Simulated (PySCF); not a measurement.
Lewis adducts of Ga(Cl)3. Gas-phase values, no solvent. One relaxed conformer stands for each flexible species; it need not be the lowest. Strings in code marks are SMILES.

Method: PBE-D3(BJ)/def2-TZVP // PBE-D3(BJ)/def2-SVP (PySCF). 

```
species                                     LUMO (eV)  dipole moment (D)  HOMO (eV)
------------------------------------------  ---------  -----------------  ---------
free Lewis acid (`[Ga]([Cl])([Cl])[Cl]`)        -3.14               0.00      -8.02
free base H2O (`O`)                             -0.13               2.07          …
free base O(CH3)2 (`COC`)                           –                  …      -5.86
adduct with pyridine ([Ga(Cl)3(pyridine)])      -3.46                  –      -6.91
```

### Question
Complete the blanks.

### Answer

- free base H2O (`O`), HOMO (eV): -6.96
- free base O(CH3)2 (`COC`), dipole moment (D): 1.10
